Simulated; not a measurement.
Diatomic N2, closed-shell singlet (the spin of the measured ground state).

| level | bond energy D_e (kcal/mol) | minus measured |
|---|---|---|
| SVWN5/def2-TZVPP | 266.77 | 38.36 |
| PBE/def2-TZVPP | 243.29 | 14.88 |
| r2SCAN/def2-TZVPP | 219.69 | -8.72 |
| B97M-V/def2-TZVPP | 224.36 | -4.06 |
| B3LYP/def2-TZVPP | 229.23 | 0.82 |
| PBE0/def2-TZVPP | 225.06 | -3.35 |
| BHLYP/def2-TZVPP | 207.67 | -20.75 |
| CAM-B3LYP/def2-TZVPP | 228.50 | 0.08 |
| wB97X-V/def2-TZVPP | 230.49 | 2.07 |
| wB97M-V/def2-TZVPP | 230.13 | 1.72 |
| B2PLYP/def2-TZVPP | 228.73 | 0.31 |
| CCSD/aug-cc-pVTZ | 208.86 | -19.55 |
| CCSD/def2-TZVPP | 208.12 | -20.30 |
| CCSD/aug-cc-pVQZ | 214.37 | -14.04 |
| CCSD/aug-cc-pV5Z | 216.03 | -12.38 |
| CCSD(T)/aug-cc-pVQZ | 223.53 | -4.88 |
| CCSD(T)/def2-QZVPP | 222.53 | -5.88 |
| CCSD(T)/aug-cc-pV5Z | 225.31 | -3.10 |
| CCSD(T)/CBS(def2-TZVPP, def2-QZVPP) | 226.29 | -2.13 |
| CCSD(T)/CBS(aug-cc-pVQZ, aug-cc-pV5Z) | 227.12 | -1.29 |

Measured: 228.42 kcal/mol (measured D0 [from 0 K enthalpies of formation in NIST CCCBDB] plus the zero-point energy at CCSD(T)/CBS(aug-cc-pVQZ, aug-cc-pV5Z); spin–orbit terms not removed).

The rows run from 207.67 (BHLYP/def2-TZVPP) to 266.77 kcal/mol (SVWN5/def2-TZVPP). From aug-cc-pVQZ to aug-cc-pV5Z CCSD(T) changes by 1.78. The 11 functionals in def2-TZVPP without D3 or D4 span 59.11, from BHLYP to SVWN5.

D_e counts from the fitted minimum to each atom's lowest state at the same level, without counterpoise. The singlet is restricted.

Cores are frozen in the correlated methods. CBS: X⁻³ extrapolation of the correlation energy, Hartree–Fock from the larger set.

Run with an electronic-structure code. Values without a source in brackets are computed.
